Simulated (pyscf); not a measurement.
PySCF, gas phase, ωB97X-D3(BJ)/def2-SVP geometries.

Task: For H₂N–GaH₂ + ammonia (NH₃) → H₂N–GaH–NH₂ + hydrogen (H₂), a four-centre exchange (singlet surface; Ga–H, H–N broken, Ga–N, H–H formed), PBE/def2-TZVP gives ΔE‡ = 77.2 kJ/mol and ΔE = -9.3 kJ/mol (zero: the separated reactants). In which direction and how far do B3LYP-D3(BJ)/def2-TZVP, M06-2X/def2-TZVP, ωB97M-D3(BJ)/def2-TZVP move these?

Result: B3LYP-D3(BJ): ΔE‡ = 90.3 kJ/mol, ΔE = -13.6 kJ/mol; M06-2X: ΔE‡ = 77.1 kJ/mol, ΔE = -32.4 kJ/mol; ωB97M-D3(BJ): ΔE‡ = 94.6 kJ/mol, ΔE = -10.8 kJ/mol. PBE's barrier matches one of them and lies within 17.4 kJ/mol of the others. Its reaction energy lies over all of them, by 1.5 to 23.1 kJ/mol. On the reactant side the descent ends in an adduct with a Ga–N contact, 82.2 kJ/mol under the separated species and 169.1 kJ/mol under the saddle at ωB97X-D3(BJ)/def2-TZVP. What is counted as formed (Ga–N) is already present as a longer contact in the reactant adduct; forming that adduct is a step of its own. At the saddle there is also a short Ga–H contact that neither side keeps. The same reactants can also swap a hydrogen between the two nitrogens, which only gives back NH₃ + H₂N–GaH₂ and so is no competing route to new products. This is the saddle that the search found; another between the same sides may lie lower. Elements up to Kr have no core potential and no relativistic terms here.
